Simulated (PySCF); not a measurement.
C$_{2}$H$_{6}$S, charge -1, doublet, at the geometry of the source list (a state made from the parent by changing its charge; the spin is typed, not shown lowest) (in this run its highest filled SCF level lies above zero, so its values depend strongly on the basis, on diffuse functions most of all). Base run: HF/6-31G* (PySCF).

Input for PySCF:
```python
from pyscf import gto, scf, solvent

mol = gto.M(
    atom='''
C     1.29300000    0.41710000    0.22150000
S     0.02680000    0.52700000   -1.07460000
C    -1.29150000   -0.40520000   -0.24540000
H     1.53740000   -0.62620000    0.40090000
H     2.16600000    0.94740000   -0.14280000
H     0.92390000    0.88610000    1.12960000
H    -0.95150000   -1.41780000   -0.04640000
H    -2.13930000   -0.42450000   -0.92220000
H    -1.56480000    0.09620000    0.67950000
''',
    basis='6-31g*',
    charge=-1,
    spin=1,
    verbose=4,
)

mf = scf.UHF(mol)
mf.kernel()
```

Each row names what was changed in the base input (with any setting that the change needs).

```tsv
change	ΔE vs base (kcal/mol)
base	0.000
model = IEF-PCM; solvent = chloroform	-51.08
model = IEF-PCM; solvent = dichloromethane	-58.24
model = ddCOSMO; solvent = 2-propanol	-60.67
model = SS(V)PE; solvent = 2-propanol	-60.13
model = COSMO; solvent = 2-propanol	-61.25
model = C-PCM; solvent = 2-propanol	-62.9
model = IEF-PCM; solvent = 2-propanol; lebedev_order = 11	-61.53
model = IEF-PCM; solvent = methanol	-64.2
model = IEF-PCM; solvent = 2-propanol; lebedev_order = 41	-62.74
model = IEF-PCM; solvent = 2-propanol	-62.64
model = IEF-PCM; solvent = dimethylsulfoxide	-64.9
```

The base is the gas phase, so ΔE is the electrostatic part of solvation at a fixed geometry, without cavity and dispersion terms.

Open shells are given as the SCF converged; they aren't shown to be the lowest states, and a large step between rows can be another state.

The gas-phase anion may not be bound at this level, which the solvent then changes.
